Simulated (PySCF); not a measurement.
Gas-phase reaction: C5H6 (cyclopentadiene) + CH2 = 2 C3H4 (propyne)

Method: PySCF energies plus ideal-gas RRHO corrections (1 bar). 'Table' is the NASA 1993 thermochemical table (part measured, part estimated). † marks an energy on the PBE0/def2-TZVP geometry and frequencies; other levels use their own. MP2 and CCSD(T) freeze the core. Open shells (unrestricted): CH2 (multiplicity 3); the rest are closed-shell singlets. B3LYP is the form with VWN-RPA correlation. MP2 isn't extrapolated to the basis-set limit; its ΔH°(298 K) is -133.6 kJ in def2-SVP and -153.3 kJ in def2-TZVPP. CCSD(T) isn't extrapolated to the basis-set limit. The harmonic model lacks anharmonicity and excited electronic states, which grow with temperature; levels with a mode under 35 cm⁻¹ are left out. The table's entry may be an old estimate for C5H6 (cyclopentadiene), CH2 (not checked at source).

```tsv
level	ΔH°(298 K), kJ	minus table	ΔG°(1600 K), kJ
table	-154.1	-	-200.5
B3LYP/def2-TZVP†	-161.8	-7.7	-203.9
CCSD(T)/def2-SVP†	-124.5	29.6	-166.6
HF/def2-TZVP†	-50.7	103.4	-92.9
M06-2X/def2-TZVP†	-152.3	1.8	-194.5
MP2/def2-SVP†	-133.6	20.5	-175.7
PBE/def2-SVP	-120.8	33.3	-163.0
PBE0/def2-QZVP†	-114.5	39.6	-156.7
PBE0/def2-SVP†	-95.2	58.9	-137.4
r2SCAN/def2-TZVP†	-108.3	45.8	-150.5
ωB97M-V/def2-TZVP†	-147.7	6.4	-189.9
ωB97X-V/def2-TZVP†	-140.5	13.6	-182.7
```
